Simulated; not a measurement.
System: C7H14 (charge 0, singlet). 
Coordinates optimised at B3LYP-D3(BJ)/def2-TZVP:
```
C
H 1 1.0932
H 1 1.0954 2 105.99
C 1 1.5324 2 107.84 3 -118.07
H 4 1.0941 1 109.09 2 46.81
H 4 1.0960 5 106.02 1 115.97
C 4 1.5292 5 108.14 6 116.79
H 7 1.0941 4 108.14 5 -60.50
H 7 1.0960 8 106.02 4 -116.79
C 7 1.5324 8 109.09 9 -115.97
H 10 1.0932 7 107.84 8 46.81
H 10 1.0954 11 105.99 7 118.07
C 1 1.5338 2 108.59 3 118.60
H 13 1.0931 1 109.52 2 -32.25
H 13 1.0944 14 105.56 1 -115.89
C 10 1.5338 11 108.59 12 118.60
H 16 1.0931 10 109.52 11 -32.25
H 16 1.0944 17 105.56 10 -115.89
C 13 1.5357 14 107.82 15 -116.91
H 19 1.0940 13 107.93 14 75.17
H 19 1.0940 20 105.76 13 116.64
```
Charge 0, spin multiplicity 1.


Property: enthalpy of formation at 298 K (from the atomisation energy, B3LYP-D3(BJ)/def2-TZVP harmonic zero-point and thermal terms from the program, and the atoms' enthalpies of formation in the G2/97 table; no spin-orbit terms, and no core term in the frozen-core levels), in kcal/mol. Correlated levels leave the core frozen unless marked. Open shells are spin-unrestricted. Spin-orbit coupling is left out. Non-relativistic. The coupled-cluster limit lacks core correlation, which all-electron functionals hold. CBS(X,Y): correlation extrapolated as X^-3; Hartree-Fock from the larger set. [CCSD(T)-MP2]/basis is that difference in the basis named.

Measured: -28.2 kcal/mol (CRC Handbook, as tabulated in the package chemicals); it holds spin-orbit and relativistic effects, and any other conformers, which these rows lack, and core correlation, which the frozen-core levels lack. This is an older compilation, not checked against later work.

```csv
level,program,enthalpy of formation at 298 K (kcal/mol),error against measurement
HF/STO-3G,unnamed code,64.0,92.2
HF/6-31G,unnamed code,522.9,551.1
BLYP/def2-TZVPD,unnamed code,15.9,44.1
BHLYP-D3(BJ)/def2-TZVPD,unnamed code + dftd3,15.0,43.2
r2SCAN0/def2-TZVPD,unnamed code,-9.8,18.4
wB97X/def2-TZVPD,unnamed code,-24.2,4.0
B2PLYP/def2-TZVPD,unnamed code,2.7,30.9
CCSD/aug-cc-pVTZ,unnamed code,34.1,62.3
CCSD(T)/cc-pVTZ,unnamed code,17.1,45.3
"RI-MP2/CBS(aug-cc-pVTZ,aug-cc-pVQZ)+[CCSD(T)-MP2]/aug-cc-pVTZ",unnamed code,-25.0,3.2
```
